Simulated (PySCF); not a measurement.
Molecule: `C#CCNCC`, C$_{5}$H$_{9}$N.

Geometry:
```json
{"atom": "C1", "x (Å)": "3.417", "y (Å)": "0.640", "z (Å)": "-0.796"}
{"atom": "C2", "x (Å)": "2.398", "y (Å)": "0.067", "z (Å)": "-0.480"}
{"atom": "C3", "x (Å)": "1.171", "y (Å)": "-0.606", "z (Å)": "-0.067"}
{"atom": "N4", "x (Å)": "0.008", "y (Å)": "0.241", "z (Å)": "-0.201"}
{"atom": "C5", "x (Å)": "-1.210", "y (Å)": "-0.370", "z (Å)": "0.278"}
{"atom": "C6", "x (Å)": "-2.388", "y (Å)": "0.573", "z (Å)": "0.140"}
{"atom": "H7", "x (Å)": "4.320", "y (Å)": "1.143", "z (Å)": "-1.086"}
{"atom": "H8", "x (Å)": "1.320", "y (Å)": "-0.996", "z (Å)": "0.967"}
{"atom": "H9", "x (Å)": "1.029", "y (Å)": "-1.502", "z (Å)": "-0.699"}
{"atom": "H10", "x (Å)": "0.172", "y (Å)": "1.126", "z (Å)": "0.275"}
{"atom": "H11", "x (Å)": "-1.392", "y (Å)": "-1.280", "z (Å)": "-0.321"}
{"atom": "H12", "x (Å)": "-1.131", "y (Å)": "-0.720", "z (Å)": "1.334"}
{"atom": "H13", "x (Å)": "-2.246", "y (Å)": "1.477", "z (Å)": "0.754"}
{"atom": "H14", "x (Å)": "-2.505", "y (Å)": "0.893", "z (Å)": "-0.906"}
{"atom": "H15", "x (Å)": "-3.321", "y (Å)": "0.093", "z (Å)": "0.468"}
```

Geometry PBE0-D3(BJ)/def2-SVP throughout; GIAO in PySCF, gas phase, one conformer, non-relativistic; equivalent atoms averaged; functional PBE0.

For orientation, STO-3G gives these shifts δ (against TMS, NH3 at the same level): C2 61.9, C5 42.8, C3 39.1, N4 11.7, H7 2.44, H8/H9 1.83, H11/H12 1.28, H13/H14/H15 0.89, H10 -1.00 ppm.

A run gave: C2 74.3, C5 44.0, C3 39.2, N4 42.2, H7 1.77, H8/H9 3.18, H11/H12 2.41, H13/H14/H15 1.10, H10 -0.34 ppm (shifts δ (against TMS, NH3 at the same level)).

Q: Which basis set was used in that run?
A. def2-SVP
B. 6-311+G(2d,p)
C. 6-31G
D. 6-31G*
E. def2-TZVP

A: D. C2 tells them apart best: 6-31G* gives 74.3, 6-31G gives 78.5, def2-TZVP gives 86.0, 6-311+G(2d,p) gives 85.9, def2-SVP gives 79.4 ppm.

Wall time of the runs with 15 atoms in the input: PBE0/STO-3G NMR shielding, 3.2 s; PBE0/6-31G NMR shielding, 6.2 s; PBE0/6-31G* NMR shielding, 8.7 s; PBE0/def2-SVP NMR shielding, 11 s; PBE0/6-311+G(2d,p) NMR shielding, 24 s; PBE0/def2-TZVP NMR shielding, 29 s. They ran on one thread (processor not recorded). The times give a sense of scale, and aren't a controlled comparison.
